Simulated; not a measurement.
Input for the program: U-PBE/cc-pVTZ on CH4 (SMILES C), a point of a bond scan (R = 1.307 Å).

Input:
```yaml
crystal:
  periodic: [false, false, false]
  atoms:
    - {symbol: C, position_ang: [0.00000000, 0.00000000, 0.00000000]}
    - {symbol: H, position_ang: [-0.85202716, -0.32809643, -0.93527111]}
    - {symbol: H, position_ang: [0.12630460, 1.08176828, 0.01282702]}
    - {symbol: H, position_ang: [-0.37572555, -0.33314761, 0.96653142]}
    - {symbol: H, position_ang: [0.95944358, -0.47520698, -0.19996584]}
basis:
  gaussian:
    orbitals: cc-pVTZ
hamiltonian:
  xc: {name: PBE}
magnetization: {spin_polarized: true, initial_magnetization: 0}
```

Output:

```
WARN dft: RAYON_NUM_THREADS=2 ignored (pool sized by the plan → 2); use --threads N
Functional definition: PBE
integrals: 0.01 GiB planned
404 factors; their error is unknown
mean field: 0.19 GiB planned
mean field evaluation 1: about -1093.6707 eV, gradient 3.9e1 eV
mean field evaluation 2: about -1084.5875 eV, gradient 5.1e1 eV
mean field evaluation 4: about -1100.5789 eV, gradient 2.9e-1 eV
mean field evaluation 8: about -1100.5699 eV, gradient 1.9e-1 eV
mean field evaluation 16: about -1100.5700 eV, gradient 4.0e-6 eV
mean field -1100.56999270 eV, -40.4452012386 hartree, gradient 4.0e-6 eV, S^2 0.000000; 0 other end points of the search recorded, 0 dependent functions left out
reference -1100.57001996 eV, -40.4452022403 hartree; 5, 5 occupied and 81, 81 virtual orbitals, 404 factors
Total energy: -1100.57001996 eV, -40.4452022403 hartree
```

The calculation finished and met its thresholds.

Cost: around 0.5 core-seconds (rough).
